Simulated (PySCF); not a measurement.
Lactonitrile, C₃H₅NO.
SMILES with atom numbers: `[CH3:1][C@H:2]([OH:3])[C:4]#[N:5]` (hydrogens: H6, H7, H8 on C1; H9 on C2; H10 on O3)

Computed with PySCF at CAM-B3LYP/def2-SVPD, non-relativistic, on one gas-phase PBE0-D3(BJ)/def2-SVP geometry that isn't relaxed in the solvent. The solvent is an IEF-PCM continuum (Bondi radii, 1.10 Å for H, scaled by 1.2). Specific hydrogen bonds and non-electrostatic terms are outside this model.

Gas phase at CAM-B3LYP/def2-SVPD: HOMO -10.60 eV, LUMO 0.65 eV, dipole 3.47 D.

Task: What does the continuum do to the energy, the frontier levels and the dipole at CAM-B3LYP/def2-SVPD in chloroform and dimethylsulfoxide?

Result: 
| solvent | ε | E(solvent) − E(gas) (kcal/mol) | polarisation term (kcal/mol) | distortion of the solute (kcal/mol) | HOMO (eV) | LUMO (eV) | dipole (D) |
| --- | --- | --- | --- | --- | --- | --- | --- |
| chloroform | 4.711 | -6.69 | -7.55 | 0.86 | -10.42 | 0.93 | 4.13 |
| dimethylsulfoxide | 46.83 | -9.36 | -11.04 | 1.68 | -10.37 | 1.00 | 4.38 |

The first energy column is the sum of the next two and covers electrostatics alone. The atom shares or the degeneracy of the LUMO differ from the gas phase in chloroform and dimethylsulfoxide, so that column needn't follow one orbital. From chloroform to dimethylsulfoxide the lowering changes by a factor 1.40, Onsager's factor (ε − 1)/(2ε + 1) by 1.36 and ε itself by 9.9.

Task: Which radius a makes the point-dipole formula ΔE = −[(ε − 1)/(2ε + 1)]·μ²/a³ give the value in dimethylsulfoxide, with the gas-phase dipole?

Result: μ = 1.364 au and |ΔE| = 0.01491 Eh give a = 2.08 Å; the farthest nucleus lies 2.64 Å from the centroid of the nuclei, so such a sphere wouldn't even hold the nuclei. The formula assumes a rigid point dipole at the centre of a sphere.

Task: How does the static polarisability (CAM-B3LYP/def2-SVPD, frozen core, with the continuum's full static response) change?

Result: 
| medium | isotropic (au) | principal values (au) | ⟨r²⟩ of the electrons (bohr²) |
| --- | --- | --- | --- |
| gas | 45.3 | 39.1, 42.0, 54.6 | 424.8 |
| chloroform | 54.3 | 47.1, 50.0, 65.9 | 425.7 |
| dimethylsulfoxide | 58.6 | 51.3, 53.8, 70.8 | 426.1 |

The isotropic value in dimethylsulfoxide is 1.29 times the gas-phase one; no cavity-field correction is applied. ⟨r²⟩ is taken about the centre of nuclear charge.

Cost: about 15 s of CPU time on one thread; the machine was shared, so the figure is rough. This is the whole response run at CAM-B3LYP/def2-SVPD in dimethylsulfoxide, SCF included.

Conformer computed: `[CH3:1][C@H:2]([OH:3])[C:4]#[N:5]`: H–O3–C2–C1 -60°.
